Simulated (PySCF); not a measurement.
Gas-phase reaction: HBO2 + C3H4 (propyne) + C4H8 (1-butene) → B(CH3)3 + 2 CH2CO (ketene)

Method: PySCF energies plus ideal-gas RRHO corrections (1 bar). S°(298 K) at PBE0/def2-TZVP differs from the NASA 1993 table for C4H8 (1-butene) (-15 J/mol/K); whether the harmonic model or the table's entry is off was not settled. † marks an energy on the PBE0/def2-TZVP geometry and frequencies; other levels use their own. All species are closed-shell singlets. B3LYP is the form with VWN-RPA correlation. Methyl groups turn as free rotors in B(CH3)3. The harmonic model lacks anharmonicity and excited electronic states, which grow with temperature; levels with a mode under 35 cm⁻¹ are left out. Internal rotation in C4H8 (1-butene) is treated as a harmonic vibration of one conformer, which makes the entropy rough.

ΔH° and ΔS° at 298 K: B3LYP/def2-TZVP† 106 kJ, 18 J/K; BLYP/def2-TZVP† 93 kJ, 18 J/K; PBE/def2-TZVP† 79 kJ, 18 J/K; PBE0/def2-QZVP† 100 kJ, 18 J/K; PBE0/def2-TZVP 95 kJ, 18 J/K; r2SCAN/def2-TZVP† 83 kJ, 18 J/K.

### Question
With the heat capacities included, give log10 K (1 bar) at 600, 800, 1200, 1600, 2000 K from B3LYP/def2-TZVP†, BLYP/def2-TZVP†, PBE/def2-TZVP†, PBE0/def2-QZVP†, PBE0/def2-TZVP, r2SCAN/def2-TZVP†.

### Answer
```json
[
 {"T (K)": "600", "B3LYP/def2-TZVP†": "-8.2", "BLYP/def2-TZVP†": "-7.1", "PBE/def2-TZVP†": "-5.9", "PBE0/def2-QZVP†": "-7.8", "PBE0/def2-TZVP": "-7.3", "r2SCAN/def2-TZVP†": "-6.2"},
 {"T (K)": "800", "B3LYP/def2-TZVP†": "-5.9", "BLYP/def2-TZVP†": "-5.1", "PBE/def2-TZVP†": "-4.2", "PBE0/def2-QZVP†": "-5.6", "PBE0/def2-TZVP": "-5.2", "r2SCAN/def2-TZVP†": "-4.4"},
 {"T (K)": "1200", "B3LYP/def2-TZVP†": "-3.6", "BLYP/def2-TZVP†": "-3.1", "PBE/def2-TZVP†": "-2.5", "PBE0/def2-QZVP†": "-3.4", "PBE0/def2-TZVP": "-3.2", "r2SCAN/def2-TZVP†": "-2.6"},
 {"T (K)": "1600", "B3LYP/def2-TZVP†": "-2.5", "BLYP/def2-TZVP†": "-2.1", "PBE/def2-TZVP†": "-1.7", "PBE0/def2-QZVP†": "-2.3", "PBE0/def2-TZVP": "-2.2", "r2SCAN/def2-TZVP†": "-1.8"},
 {"T (K)": "2000", "B3LYP/def2-TZVP†": "-1.9", "BLYP/def2-TZVP†": "-1.5", "PBE/def2-TZVP†": "-1.2", "PBE0/def2-QZVP†": "-1.7", "PBE0/def2-TZVP": "-1.6", "r2SCAN/def2-TZVP†": "-1.3"}
]
```
